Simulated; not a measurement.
# Strength of the B–H bond: BH(CH3)(SH) → B(CH3)(SH) + H

Species: BH(CH3)(SH), singlet; B(CH3)(SH), doublet; H atom, doublet. 

Shapes, held fixed at every level: PBE0-D4/def2-TZVP. Flexible molecules stand in one conformer, not always the lowest. Programs: an electronic-structure code. The zero-point and thermal change to 298 K, harmonic and unscaled (PBE0-D4/def2-TZVP), is -21.8 kJ/mol.

| level | kind | ΔH(298 K) (kJ/mol) | less CCSD(T)/CBS estimate | core time (sum over the molecules) |
| --- | --- | --- | --- | --- |
| HF/def2-SVP | Hartree–Fock | +342.4 | -93.3 | – |
| HF/def2-TZVPP | Hartree–Fock | +341.1 | -94.6 | – |
| SPW92/def2-TZVPP | LDA | +452.9 | +17.2 | 4.1 s |
| r2SCAN0-D4/def2-TZVPP | global hybrid | +412.5 | -23.2 | 15 s |
| B2PLYP/def2-TZVPP | double hybrid | +427.4 | -8.3 | 14 s |
| CCSD(T)/def2-SVP | coupled cluster or CI | +419.5 | -16.2 | 6.6 s |
| CCSD(T)/CBS estimate | coupled cluster or CI | +435.7 | 0.0 | 2.6 min |

The highest level, CCSD(T)/CBS estimate, gives ΔH(298 K) = +435.7 kJ/mol; the levels span +341.1 to +452.9. The column of differences is taken from that level and isn't an error. Hartree–Fock misses the correlation of the pair that is broken and comes out low. No measured value is set beside it here. Open shells run unrestricted unless RO is named. The CBS estimate extrapolates MP2 from def2-TZVPP and def2-QZVPP and adds CCSD(T) − MP2 in the triple-zeta set, cores frozen. Core time is wall time times threads, on shared x86 and Arm servers, and rough.

Run times: 17 of the runs behind this (inputs of 7 to 11 atoms) took 1 s to 7 min of wall time each (median 3.9 s), on 2 to 4 threads of Intel Xeon Platinum 8488C (where recorded). For example: CCSD(T)/def2-SVP single point (3 runs, 7 to 11 atoms), 1.2 to 6.5 s each on 2 to 4 threads; PBE0-D4/def2-TZVP vibrational analysis (2 runs, 7 to 8 atoms), 55 to 62 s each on 2 threads. Each time covers all that its run computed. Some hosts were shared, and the program was a development build.
